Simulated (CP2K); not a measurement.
**Si2NH6 (SMILES [SiH2]N[SiH3]): AM1**

What is the vertical ionisation energy of Si2NH6 at AM1? 

The results are computed with CP2K 2026.2.

4 further runs of the same task are left out: 1 that didn't finish, 3 set aside as unsound or not needed. Runs told in other sessions of the task aren't counted.

## 1. The structure to begin with

Si2NH6 has 9 atoms, charge 0, and is taken as a doublet. As SMILES, `[SiH2]N[SiH3]`. Geometry: relaxed at PBE0-D4/def2-TZVP. This is one conformer, not always the lowest.

Bond lengths: Si1–N2 1.730 Å, N2–Si3 1.731 Å, Si1–H4 1.491 Å, Si1–H5 1.494 Å, N2–H6 1.011 Å, Si3–H7 1.488 Å, Si3–H8 1.483 Å, Si3–H9 1.488 Å. Some angles: Si1–N2–Si3 128.1°, Si1–N2–H6 115.1°, Si3–N2–H6 116.2°, N2–Si1–H4 107.7°, N2–Si1–H5 108.7°, N2–Si3–H7 111.1°, N2–Si3–H8 107.0°, N2–Si3–H9 112.0°, H4–Si1–H5 110.7°, H7–Si3–H8 109.8°.

## 2. A single-point energy at AM1

calc.inp

```
&GLOBAL
 PROJECT calc
 RUN_TYPE ENERGY
 PRINT_LEVEL MEDIUM
&END GLOBAL

&FORCE_EVAL
 METHOD Quickstep
 &DFT
  CHARGE 0
  MULTIPLICITY 2
  UNRESTRICTED_KOHN_SHAM T
  &QS
   METHOD AM1
   EPS_DEFAULT 1.0E-10
   &SE
    &COULOMB
     CUTOFF [angstrom] 50
     RC_RANGE [angstrom] 0
    &END COULOMB
    &EXCHANGE
     CUTOFF [angstrom] 50
     RC_RANGE [angstrom] 0
    &END EXCHANGE
   &END SE
  &END QS
  &POISSON
   PERIODIC NONE
   POISSON_SOLVER ANALYTIC
  &END POISSON
  &SCF
   SCF_GUESS ATOMIC
   EPS_SCF 1.0E-07
   MAX_SCF 50
   &OT ON
    MINIMIZER DIIS
    PRECONDITIONER FULL_SINGLE_INVERSE
   &END OT
   &OUTER_SCF
    EPS_SCF 1.0E-07
    MAX_SCF 10
   &END OUTER_SCF
  &END SCF
  &PRINT
   &MOMENTS
    PERIODIC F
    REFERENCE COM
    MAX_MOMENT 1
   &END MOMENTS
   &MO_CUBES
    NLUMO 1
    NHOMO -1
    WRITE_CUBE F
   &END MO_CUBES
   &HIRSHFELD OFF
   &END HIRSHFELD
  &END PRINT
 &END DFT
 &SUBSYS
  &CELL
   ABC [angstrom] 15.6 15.8 16.4
   PERIODIC NONE
  &END CELL
  &COORD
   Si    -1.200900     0.925300    -0.948400
   N      0.196900     0.625800     0.025200
   Si     0.611700    -0.820500     0.880200
   H     -1.616500    -0.372000    -1.554500
   H     -0.842900     1.913400    -2.010900
   H      0.764100     1.439300     0.222200
   H      1.982600    -1.276500     0.525400
   H     -0.378200    -1.853400     0.488500
   H      0.571600    -0.627700     2.355400
  &END COORD
  &TOPOLOGY
   &CENTER_COORDINATES
   &END CENTER_COORDINATES
  &END TOPOLOGY
 &END SUBSYS
&END FORCE_EVAL
```

Started as:

```
OMP_NUM_THREADS=1 cp2k.psmp -i calc.inp > calc.out 2>&1
```

The log of the run:

```text
CP2K| version string:                                       CP2K version 2026.2
[...]
 GLOBAL| Method name                                                        CP2K
[...]
 GLOBAL| Run type                                                         ENERGY
[...]
                             - Atoms:                                          9
[...]
                             - Spherical basis functions:                     18
[...]
 Number of electrons:                                                         10
[...]
     1 OT DIIS     0.80E-01    0.0     0.17013720       -14.0209621236 -1.40E+01
[...]
     6 OT DIIS     0.80E-01    0.0     0.00000007       -16.8058350034 -3.13E-12
  *** SCF run converged in     6 steps ***
  Core-core repulsion energy [eV]:                            858.69995264234842
  Core Hamiltonian energy [eV]:                              -689.07661314778272
  Two-electron integral energy [eV]:                        -1253.86673360447708
  Electronic energy [eV]:                                   -1316.00997995002126
  Total energy [eV]:                                         -457.31002730767278
  Atomic reference energy [eV]:                               456.64654044346747
  Heat of formation [kcal/mol]:                               -15.30037178008871
[...]
 SE_DIPOLE| Moment [Debye]         -0.22608447      -0.50575931      -0.62665218
 SE_DIPOLE| Derivative [a.u.]       0.00000000       0.00000000       0.00000000
 *** WARNING in qs_scf_post_se.F:140 :: Printing of MO cube files not ***
 *** implemented for Semi-Empirical method.                           ***
 ENERGY| Total FORCE_EVAL ( QS ) energy [hartree]            -16.805835003407545
[...]
```

Run time: 1.7 s. Hardware: 1 thread of AMD EPYC 9R45 (Zen 5), shared host; peak memory 0.24 GiB.

## 3. The singlet cation at the same level

run.inp

```
&GLOBAL
 PROJECT run
 RUN_TYPE ENERGY
 PRINT_LEVEL MEDIUM
&END GLOBAL

&FORCE_EVAL
 METHOD QS
 &DFT
  CHARGE 1
  # Quickstep
  &QS
   METHOD AM1
   EPS_DEFAULT 1.0E-10
   &SE
    &COULOMB
     CUTOFF [angstrom] 50
     RC_RANGE [angstrom] 0
    &END COULOMB
    &EXCHANGE
     CUTOFF [angstrom] 50
     RC_RANGE [angstrom] 0
    &END EXCHANGE
   &END SE
  &END QS
  &POISSON
   PERIODIC NONE
   POISSON_SOLVER ANALYTIC
  &END POISSON
  # self-consistent field
  &SCF
   SCF_GUESS ATOMIC
   EPS_SCF 1.0E-07
   MAX_SCF 50
   &OT
    MINIMIZER DIIS
    PRECONDITIONER FULL_SINGLE_INVERSE
   &END OT
   &OUTER_SCF
    EPS_SCF 1.0E-07
    MAX_SCF 10
   &END OUTER_SCF
  &END SCF
  &PRINT
   &MOMENTS
    PERIODIC F
    REFERENCE COM
    MAX_MOMENT 1
   &END MOMENTS
   &MO_CUBES
    NLUMO 1
    NHOMO -1
    WRITE_CUBE F
   &END MO_CUBES
   &HIRSHFELD OFF
   &END HIRSHFELD
  &END PRINT
 &END DFT
 # atoms, cell and kinds
 &SUBSYS
  &CELL
   ABC 15.6 15.8 16.4
   PERIODIC NONE
  &END CELL
  &COORD
   Si    -1.200900     0.925300    -0.948400
   N      0.196900     0.625800     0.025200
   Si     0.611700    -0.820500     0.880200
   H     -1.616500    -0.372000    -1.554500
   H     -0.842900     1.913400    -2.010900
   H      0.764100     1.439300     0.222200
   H      1.982600    -1.276500     0.525400
   H     -0.378200    -1.853400     0.488500
   H      0.571600    -0.627700     2.355400
  &END COORD
  &TOPOLOGY
   &CENTER_COORDINATES
   &END CENTER_COORDINATES
  &END TOPOLOGY
 &END SUBSYS
&END FORCE_EVAL
```

Started as:

```
OMP_NUM_THREADS=1 cp2k.psmp run.inp > run.out
```

The log of the run:

```text
CP2K| version string:                                       CP2K version 2026.2
[...]
 GLOBAL| Method name                                                        CP2K
[...]
 GLOBAL| Run type                                                         ENERGY
[...]
                             - Atoms:                                          9
[...]
                             - Spherical basis functions:                     18
[...]
 Number of electrons:                                                         18
[...]
     1 OT DIIS     0.80E-01    0.0     0.38525359       -13.5261594970 -1.35E+01
[...]
    10 OT DIIS     0.80E-01    0.0     0.00000008       -16.5164504792 -8.88E-13
  *** SCF run converged in    10 steps ***
  Core-core repulsion energy [eV]:                            858.69995264234842
  Core Hamiltonian energy [eV]:                              -666.72956796741346
  Two-electron integral energy [eV]:                        -1282.81171722369572
  Electronic energy [eV]:                                   -1308.13542657926109
  Total energy [eV]:                                         -449.43547393691279
  Atomic reference energy [eV]:                               456.64654044346747
  Heat of formation [kcal/mol]:                               166.29115726862676
[...]
 SE_DIPOLE| Moment [Debye]          3.09859123      -3.44090787       1.44246489
 SE_DIPOLE| Derivative [a.u.]       0.00000000       0.00000000       0.00000000
 *** WARNING in qs_scf_post_se.F:140 :: Printing of MO cube files not ***
 *** implemented for Semi-Empirical method.                           ***
 ENERGY| Total FORCE_EVAL ( QS ) energy [hartree]            -16.516450479185242
[...]
```

Run time: 1 s. Hardware: 1 thread of AMD EPYC 9R45 (Zen 5), shared host; peak memory 0.24 GiB.

## 4. Summary of results

At AM1:

| quantity | value |
| --- | --- |
| doublet Si2NH6: total energy | -16.80584 Eh |
| doublet Si2NH6: dipole moment | 0.84 D |
| doublet Si2NH6: heat of formation | -15.3 kcal/mol |
| singlet cation: total energy | -16.51645 Eh |
| singlet cation: heat of formation | 166.3 kcal/mol |
| vertical ionisation energy (to the singlet cation) | 7.875 eV |

In words: The vertical ionisation energy comes to 7.87 eV (760 kJ/mol). Only the singlet of the ionised species was computed; a triplet could lie lower.
